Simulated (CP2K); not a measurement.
**C3H4Cl (SMILES [H]/[C]=C\CCl): PM6**

Aim: the vertical electron affinity of C3H4Cl at PM6, from 2 runs. 

The results are computed with CP2K 2026.2.

1 further run of the same task is left out (it didn't finish).

### 1 The structure to begin with

C3H4Cl has 8 atoms, charge 0, and is taken as a doublet. As SMILES, `[H]/[C]=C\CCl`. The shape is that of a GFN2-xTB optimisation.

Bond lengths: C1–C2 1.290 Å, C2–C3 1.516 Å, C3–Cl4 1.789 Å, C1–H5 1.064 Å, C2–H6 1.084 Å, C3–H7 1.090 Å, C3–H8 1.088 Å. Angles: C1–C2–C3 125.4°, C2–C3–Cl4 109.9°, C1–C2–H6 121.2°, C3–C2–H6 113.3°, C2–C1–H5 139.9°, C2–C3–H7 110.4°, C2–C3–H8 111.4°, Cl4–C3–H7 106.8°, Cl4–C3–H8 107.4°, H7–C3–H8 110.8°.

### 2 Energy and forces at PM6

molecule.xyz reads:

```xyz
8

C      0.493260     1.470160    -0.613980
C      0.144160     0.653920     0.321940
C     -0.104080    -0.831560     0.145690
Cl    -1.823360    -1.204020     0.473200
H      0.708240     1.468810    -1.656450
H     -0.012390     0.997560     1.338080
H      0.484650    -1.402410     0.863180
H      0.109530    -1.152460    -0.871650
```

run.inp reads:

```
&GLOBAL
    PROJECT run
    RUN_TYPE ENERGY_FORCE
    PRINT_LEVEL MEDIUM
&END GLOBAL
&FORCE_EVAL
    METHOD Quickstep
    &DFT
        MULTIPLICITY 2
        UNRESTRICTED_KOHN_SHAM T
        &QS
            METHOD PM6
            EPS_DEFAULT 1.0E-10
            &SE
                &COULOMB
                    CUTOFF [angstrom] 50
                    RC_RANGE [angstrom] 0
                &END COULOMB
                &EXCHANGE
                    CUTOFF [angstrom] 50
                    RC_RANGE [angstrom] 0
                &END EXCHANGE
            &END SE
        &END QS
        &POISSON
            PERIODIC NONE
            POISSON_SOLVER ANALYTIC
        &END POISSON
        &SCF
            SCF_GUESS ATOMIC
            EPS_SCF 1.0E-07
            MAX_SCF 150
            ADDED_MOS 4
            &DIAGONALIZATION
                ALGORITHM STANDARD
            &END DIAGONALIZATION
            &MIXING
                METHOD DIRECT_P_MIXING
                ALPHA 0.4
            &END MIXING
        &END SCF
        &PRINT
            &MOMENTS
                PERIODIC F
                REFERENCE COM
                MAX_MOMENT 1
            &END MOMENTS
            &MO ON
                ENERGIES T
                OCCUPATION_NUMBERS T
                NDIGITS 6
                &EACH
                    QS_SCF 0
                &END EACH
                ADD_LAST NUMERIC
            &END MO
            &HIRSHFELD OFF
            &END HIRSHFELD
        &END PRINT
    &END DFT
    &SUBSYS
        &CELL
            ABC 18.5 18.9 19
            PERIODIC NONE
        &END CELL
        &TOPOLOGY
            COORD_FILE_NAME molecule.xyz
            COORD_FILE_FORMAT XYZ
            &CENTER_COORDINATES
            &END CENTER_COORDINATES
        &END TOPOLOGY
    &END SUBSYS
    &PRINT
        &FORCES ON
        &END FORCES
    &END PRINT
&END FORCE_EVAL
```

Launch:

```sh
OMP_NUM_THREADS=1 cp2k.psmp run.inp > run.out
```

Output:

```text
CP2K| version string:                                       CP2K version 2026.2
 CP2K| Input file name                                                   run.inp

 GLOBAL| Basis set file name                                           BASIS_SET
 GLOBAL| Potential file name                                           POTENTIAL
 GLOBAL| Coordinate file name                                       molecule.xyz
 GLOBAL| Method name                                                        CP2K
 GLOBAL| Project name                                                        run
 GLOBAL| Run type                                                   ENERGY_FORCE
 GLOBAL| FFT library                                                       FFTW3
 GLOBAL| Diagonalization library                                       ScaLAPACK
 GLOBAL| Global print level                                               MEDIUM
 GLOBAL| Total number of message passing processes                             1
 GLOBAL| Number of threads for this process                                    1
 GLOBAL| CPU model name                          AMD EPYC 7R43 64-Core Processor

 CELL| Volume [angstrom^3]:                                          6643.350000
 CELL| Vector a [angstrom]:      18.500     0.000     0.000   |a| =    18.500000
 CELL| Vector b [angstrom]:       0.000    18.900     0.000   |b| =    18.900000
 CELL| Vector c [angstrom]:       0.000     0.000    19.000   |c| =    19.000000
 CELL| Angle (b,c), alpha [degree]:                                    90.000000
 CELL| Angle (a,c), beta  [degree]:                                    90.000000
 CELL| Angle (a,b), gamma [degree]:                                    90.000000
 CELL| Numerically orthorhombic:                                             YES
 CELL| Periodicity                                                          NONE

 GENERATE|  Preliminary Number of Bonds generated:                             0
 GENERATE|  Achieved consistency in connectivity generation.

                                   2008 - 2015

 SEMIEMPIRICAL|                             Coulomb Integral cutoff/taper values
 SEMIEMPIRICAL| Cutoff [a.u.]                                             94.486
 SEMIEMPIRICAL| Taper  [a.u.]                                             94.486
 SEMIEMPIRICAL| Range  [a.u.]                                              0.000

 SEMIEMPIRICAL|                            Exchange Integral cutoff/taper values
 SEMIEMPIRICAL| Cutoff [a.u.]                                             94.486
 SEMIEMPIRICAL| Taper  [a.u.]                                             94.486
 SEMIEMPIRICAL| Range  [a.u.]                                              0.000

 ATOMIC KIND INFORMATION

  1. Atomic kind: C                                     Number of atoms:       3

     Orbital Basis Set                                             Carbon_STO-6G

       Number of orbital shell sets:                                           2
       Number of orbital shells:                                               2
       Number of primitive Cartesian functions:                               12
       Number of Cartesian basis functions:                                    4
       Number of spherical basis functions:                                    4
       Norm type:                                                              2

     AE Potential information for                                         Carbon
       Gaussian exponent of the core charge distribution:               3.373250
       Electronic configuration (s p d ...):                       2   2   0   0

  2. Atomic kind: Cl                                    Number of atoms:       1

     Orbital Basis Set                                           Chlorine_STO-6G

       Number of orbital shell sets:                                           3
       Number of orbital shells:                                               3
       Number of primitive Cartesian functions:                               18
       Number of Cartesian basis functions:                                   10
       Number of spherical basis functions:                                    9
       Norm type:                                                              2

     AE Potential information for                                       Chlorine
       Gaussian exponent of the core charge distribution:               2.040608
       Electronic configuration (s p d ...):                       2   5   0   0

  3. Atomic kind: H                                     Number of atoms:       4

     Orbital Basis Set                                           Hydrogen_STO-6G

       Number of orbital shell sets:                                           1
       Number of orbital shells:                                               1
       Number of primitive Cartesian functions:                                6
       Number of Cartesian basis functions:                                    1
       Number of spherical basis functions:                                    1
       Norm type:                                                              2

     AE Potential information for                                       Hydrogen
       Gaussian exponent of the core charge distribution:              12.500000
       Electronic configuration (s p d ...):                       1   0   0   0

 MOLECULE KIND INFORMATION

 All atoms are their own molecule, skipping detailed information

 TOTAL NUMBERS AND MAXIMUM NUMBERS

  Total number of            - Atomic kinds:                                   3
                             - Atoms:                                          8
                             - Shell sets:                                    13
                             - Shells:                                        13
                             - Primitive Cartesian functions:                 78
                             - Cartesian basis functions:                     26
                             - Spherical basis functions:                     25

  Maximum angular momentum of the orbital basis functions:                     2

 MODULE QUICKSTEP: ATOMIC COORDINATES IN ANGSTROM

   Atom Kind Element         X             Y             Z       Z(eff)     Mass
      1    1 C     6     10.300820     10.886285      9.045205   4.0000  12.0107
      2    1 C     6      9.951720     10.070045      9.981125   4.0000  12.0107
      3    1 C     6      9.703480      8.584565      9.804875   4.0000  12.0107
[... 4 lines of this table left out ...]
      8    3 H     1      9.917090      8.263665      8.787535   1.0000   1.0079

 SCF PARAMETERS         Density guess:                                    ATOMIC
                        --------------------------------------------------------
                        max_scf:                                             150
                        max_scf_history:                                       0
                        max_diis:                                              4
                        --------------------------------------------------------
                        eps_scf:                                        1.00E-07
                        eps_scf_history:                                0.00E+00
                        eps_diis:                                       1.00E-01
                        eps_eigval:                                     1.00E-05
                        --------------------------------------------------------
                        level_shift [a.u.]:                             0.000000
                        added MOs                                         4    4
                        --------------------------------------------------------
                        Mixing method:                           DIRECT_P_MIXING
                        --------------------------------------------------------
                        No outer SCF

 PW_GRID| Information for grid number                                          1
 PW_GRID| Cutoff [a.u.]                                                      1.0
 PW_GRID| spherical cutoff:                                                   NO
 PW_GRID|   Bounds   1             -7       7                Points:          15
 PW_GRID|   Bounds   2             -9       8                Points:          18
 PW_GRID|   Bounds   3             -9       8                Points:          18
 PW_GRID| Volume element (a.u.^3)   9.225         Volume (a.u.^3)     44831.5486
 PW_GRID| Grid span                                                    FULLSPACE

 POISSON| Solver                                                        ANALYTIC
 POISSON| Periodicity                                                       NONE

 Extrapolation method: initial_guess

 Spin 1

 Number of electrons:                                                         12
 Number of occupied orbitals:                                                 12
 Number of molecular orbitals:                                                16

 Spin 2

 Number of electrons:                                                         11
 Number of occupied orbitals:                                                 11
 Number of molecular orbitals:                                                15

 Number of orbital functions:                                                 25
 Number of independent orbital functions:                                     25

 SCF WAVEFUNCTION OPTIMIZATION

  Step     Update method      Time    Convergence         Total energy    Change
  ------------------------------------------------------------------------------
     1 P_Mix/Diag. 0.40E+00    0.0     0.42204863       -19.5801255222 -1.96E+01
     2 P_Mix/Diag. 0.40E+00    0.0     0.25710646       -21.2587662791 -1.68E+00
     3 P_Mix/Diag. 0.40E+00    0.0     0.15645194       -22.5145753461 -1.26E+00
     4 P_Mix/Diag. 0.40E+00    0.0     0.09759840       -23.3601474414 -8.46E-01
     5 DIIS/Diag.  0.58E-02    0.0     0.09843541       -23.9017533574 -5.42E-01
     6 DIIS/Diag.  0.37E-02    0.0     0.00635334       -24.7680830841 -8.66E-01
     7 DIIS/Diag.  0.43E-02    0.0     0.00900023       -24.7679312378  1.52E-04
     8 DIIS/Diag.  0.41E-02    0.0     0.02007782       -24.7678227300  1.09E-04
     9 DIIS/Diag.  0.28E-02    0.0     0.01978847       -24.7683584900 -5.36E-04
    10 DIIS/Diag.  0.16E-02    0.0     0.01535955       -24.7685627109 -2.04E-04
    11 DIIS/Diag.  0.90E-03    0.0     0.01212433       -24.7686534247 -9.07E-05
    12 DIIS/Diag.  0.21E-03    0.0     0.00215766       -24.7686855991 -3.22E-05
    13 DIIS/Diag.  0.75E-04    0.0     0.00066310       -24.7686873284 -1.73E-06
    14 DIIS/Diag.  0.48E-04    0.0     0.00040015       -24.7686876681 -3.40E-07
    15 DIIS/Diag.  0.24E-04    0.0     0.00012614       -24.7686877830 -1.15E-07
    16 DIIS/Diag.  0.13E-04    0.0     0.00005424       -24.7686877965 -1.35E-08
    17 DIIS/Diag.  0.13E-04    0.0     0.00006461       -24.7686878015 -5.01E-09
    18 DIIS/Diag.  0.97E-05    0.0     0.00008464       -24.7686878063 -4.74E-09
    19 DIIS/Diag.  0.50E-05    0.0     0.00005854       -24.7686878095 -3.28E-09
    20 DIIS/Diag.  0.18E-05    0.0     0.00001386       -24.7686878105 -9.62E-10
    21 DIIS/Diag.  0.11E-05    0.0     0.00000996       -24.7686878106 -1.16E-10
    22 DIIS/Diag.  0.56E-06    0.0     0.00000298       -24.7686878107 -5.89E-11
    23 DIIS/Diag.  0.37E-06    0.0     0.00000281       -24.7686878107 -1.65E-11
    24 DIIS/Diag.  0.34E-06    0.0     0.00000280       -24.7686878107 -4.87E-12
    25 DIIS/Diag.  0.20E-06    0.0     0.00000201       -24.7686878107 -5.36E-12
    26 DIIS/Diag.  0.12E-06    0.0     0.00000021       -24.7686878107 -1.45E-12
    27 DIIS/Diag.  0.13E-06    0.0     0.00000182       -24.7686878107 -1.14E-13
    28 DIIS/Diag.  0.13E-06    0.0     0.00000068       -24.7686878107  1.07E-13
    29 DIIS/Diag.  0.94E-07    0.0     0.00000022       -24.7686878107 -3.69E-13
    30 DIIS/Diag.  0.74E-07    0.0     0.00000017       -24.7686878107 -1.14E-13
    31 DIIS/Diag.  0.73E-07    0.0     0.00000024       -24.7686878107 -8.53E-14
    32 DIIS/Diag.  0.73E-07    0.0     0.00000012       -24.7686878107 -4.97E-14
    33 DIIS/Diag.  0.62E-07    0.0     0.00000006       -24.7686878107 -5.68E-14

  *** SCF run converged in    33 steps ***

  Core-core repulsion energy [eV]:                           1304.41146937594294
  Core Hamiltonian energy [eV]:                             -1068.42025800222814
  Two-electron integral energy [eV]:                        -1819.96296602814141
  Electronic energy [eV]:                                   -1978.40174101629873

  Total energy [eV]:                                         -673.99027164035590

  Atomic reference energy [eV]:                               676.02797236160268
  Heat of formation [kcal/mol]:                                46.99049867245346

 MO| ALPHA EIGENVALUES AND OCCUPATION NUMBERS
 MO|
 MO|  Index      Eigenvalue [a.u.]        Eigenvalue [eV]             Occupation
 MO|      1              -1.050963             -28.598148               1.000000
 MO|      2              -0.964444             -26.243859               1.000000
 MO|      3              -0.872613             -23.745011               1.000000
[... 12 lines of this table left out ...]
 MO|     16               0.174278               4.742355               0.000000
 MO| Sum:                                                              12.000000
 MO| E(Fermi):           -0.369629 a.u.        -10.058117 eV
 MO| Band gap:            0.375972 a.u.         10.230706 eV

 MO| BETA EIGENVALUES AND OCCUPATION NUMBERS
 MO|
 MO|  Index      Eigenvalue [a.u.]        Eigenvalue [eV]             Occupation
 MO|      1              -1.048297             -28.525603               1.000000
 MO|      2              -0.962146             -26.181320               1.000000
 MO|      3              -0.865728             -23.557651               1.000000
[... 11 lines of this table left out ...]
 MO|     15               0.134934               3.671733               0.000000
 MO| Sum:                                                              11.000000
 MO| E(Fermi):           -0.392501 a.u.        -10.680502 eV
 MO| Band gap:            0.392377 a.u.         10.677117 eV

 POPULATION ANALYSIS

 # Atom  Element  Kind  Atomic population (alpha,beta)   Net charge  Spin moment
      1     C        1           2.654389     1.468242    -0.122631     1.186147
      2     C        1           1.969571     2.261217    -0.230788    -0.291646
      3     C        1           2.127081     2.021259    -0.148341     0.105822
[... 4 lines of this table left out ...]
      8     H        3           0.420773     0.424475     0.154752    -0.003703
 # Total charge and spin        12.000000    11.000000     0.000000

 SE_DIPOLE| Dipole type                                             non-periodic
 SE_DIPOLE| Moment [a.u.]          -0.69440988       0.09941976       0.23606072
 SE_DIPOLE| Moment [Debye]         -1.76501369       0.25269980       0.60000646
 SE_DIPOLE| Derivative [a.u.]       0.00000000       0.00000000       0.00000000

 ENERGY| Total FORCE_EVAL ( QS ) energy [hartree]            -24.768687810707057

 FORCES| Atomic forces [hartree/bohr]
 FORCES|   Atom     x               y               z               |f|
 FORCES|      1  4.54345799E-03 -1.33238828E-02 -3.37886673E-02   3.66038645E-02
 FORCES|      2 -8.92286095E-03 -1.30074349E-02  2.03228504E-02   2.57260385E-02
 FORCES|      3 -1.58988772E-03  1.82060130E-02 -4.11727400E-04   1.82799391E-02
[... 5 lines of this table left out ...]
 FORCES| Sum    -6.55725474E-16  0.00000000E+00  6.10622664E-16
 FORCES| Total atomic force                                       8.96011124E-16

 MEMORY| Estimated peak process memory [MiB]                                 188

 -------------------------------------------------------------------------------
 ----                             MULTIGRID INFO                            ----
 -------------------------------------------------------------------------------
 total grid count     :          1332              cutoff [a.u.]            1.00

 -------------------------------------------------------------------------------
 -                                                                             -
 -                                T I M I N G                                  -
 -                                                                             -
 -------------------------------------------------------------------------------
 SUBROUTINE                       CALLS  ASD         SELF TIME        TOTAL TIME
                                MAXIMUM       AVERAGE  MAXIMUM  AVERAGE  MAXIMUM
 CP2K                                 1  1.0    0.005    0.005    0.135    0.135
 qs_forces                            1  2.0    0.000    0.000    0.121    0.121
 qs_energies                          1  3.0    0.000    0.000    0.118    0.118
 scf_env_do_scf                       1  4.0    0.000    0.000    0.116    0.116
 scf_env_do_scf_inner_loop           33  5.0    0.001    0.001    0.116    0.116
 qs_scf_new_mos                      33  6.0    0.000    0.000    0.088    0.088
 calculate_dm_sparse                 66  7.0    0.000    0.000    0.052    0.052
 cp_dbcsr_plus_fm_fm_t               66  8.0    0.001    0.001    0.051    0.051
 dbcsr_multiply_generic              66  9.0    0.002    0.002    0.039    0.039
 rebuild_ks_matrix                   34  6.9    0.000    0.000    0.024    0.024
 build_se_fock_matrix                34  7.9    0.000    0.000    0.024    0.024
 qs_ks_update_qs_env                 33  6.0    0.000    0.000    0.023    0.023
 make_m2s                           132 10.0    0.001    0.001    0.022    0.022
 build_fock_matrix_coulomb           34  8.9    0.004    0.004    0.018    0.018
 eigensolver_simple                  66  7.0    0.003    0.003    0.015    0.015
 -------------------------------------------------------------------------------

 -------------------------------------------------------------------------------
```

Run time: 1.2 s. Hardware: 1 thread of AMD EPYC 7R43 (Zen 3), shared host; peak memory 0.18 GiB.

(Continued in part 2 of 2.)
